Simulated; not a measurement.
Reaction (substitution at a C–C bond): `C#CCC` + `PS` → `CSP` + `C#CC`

Program: an electronic-structure code. Geometries: PBE0-D4/def2-TZVP. ΔE: electronic, gas phase. CCSD(T)/CBS adds triple-zeta CCSD(T) − MP2 to the extrapolated MP2 energy (def2 sets, frozen cores). This one scheme is used for every species. DFT in def2-TZVPP. HSE06 is defined as in plane-wave codes. One conformer a species, not always the lowest.

`C#CCC`:

Cartesian coordinates in Å:
```
C -0.812 -1.329 1.677
C -0.211 -0.880 0.740
C 0.502 -0.312 -0.392
C 0.067 1.116 -0.711
H -1.341 -1.733 2.507
H 1.576 -0.337 -0.182
H 0.346 -0.954 -1.266
H 0.627 1.503 -1.565
H -0.997 1.153 -0.951
H 0.242 1.774 0.142
```

`PS`:

Cartesian coordinates in Å:
```
P 0.694 -0.045 -0.399
S -0.980 0.231 0.866
H 0.066 0.319 -1.618
H 0.518 -1.433 -0.635
H -0.298 0.929 1.787
```

`CSP`:

Z-matrix (Å, degrees):
```
C
S 1 1.810
H 1 1.089 2 111.3
H 1 1.089 2 111.3 3 123.2
H 1 1.091 2 106.0 3 -118.4
P 2 2.105 1 99.5 3 -61.5
H 6 1.420 2 98.3 1 132.8
H 6 1.420 2 98.4 1 -132.6
```

`C#CC`:

```xyz
7

C    -0.591    1.523    0.472
C    -0.174    0.448    0.139
C     0.330   -0.850   -0.264
H    -0.961    2.475    0.768
H     0.258   -0.977   -1.346
H     1.378   -0.966    0.021
H    -0.240   -1.653    0.210
```

(1) Is it downhill or uphill in electronic energy at CCSD(T)/CBS, and by how much? (An estimate is asked.)

(2) What do these levels give: r2SCAN-D4, r2SCAN0-D4, BHLYP-D4, PBE-QIDH, r2SCAN0, HSE06? (Estimate.)

Largest T1 diagnostic among the species: 0.012.

Answers

(1) The program gave: Uphill: ΔE = +6.8 kJ/mol.

(2) The program gave: r2SCAN-D4 3.4, r2SCAN0-D4 5.0, BHLYP-D4 6.2, PBE-QIDH 6.7, r2SCAN0 5.2, HSE06 4.9 kJ/mol.

From BLYP to BHLYP (50 % exact exchange), in def2-TZVPP and without D4, ΔE moves by +4.5 kJ/mol. At CCSD(T), def2-SVP lies +11.2 kJ/mol from the extrapolated value and def2-TZVPP +2.6 kJ/mol. Leaving LDA and LC-ωPBE aside and taking each functional with its dispersion term where it has one, the values, not all of them listed here, spread over 5.9 kJ/mol, from revPBE-D4 to CAM-B3LYP-D4. LDA lies +3.2 kJ/mol from PBE without D4.

Wall-clock times of runs on species here (5 to 10 atoms): CCSD(T)/def2-SVP single point (4 runs), 0.35 to 1.6 s each; PBE-D4/def2-TZVPP single point (4 runs), 0.7 to 2.4 s each; LC-wPBE/def2-TZVPP single point (4 runs), 0.75 to 2.7 s each; B3LYP-D4/def2-TZVPP single point (4 runs), 0.95 to 4.2 s each; PBE0-D4/def2-TZVP relaxation (4 runs), 4.9 to 28 s each; PBE0-D4/def2-TZVP vibrational analysis (4 runs), 20 to 78 s each. They ran on 2 to 4 threads of Arm Neoverse V1. The hosts were shared with other jobs. The program was a development build.
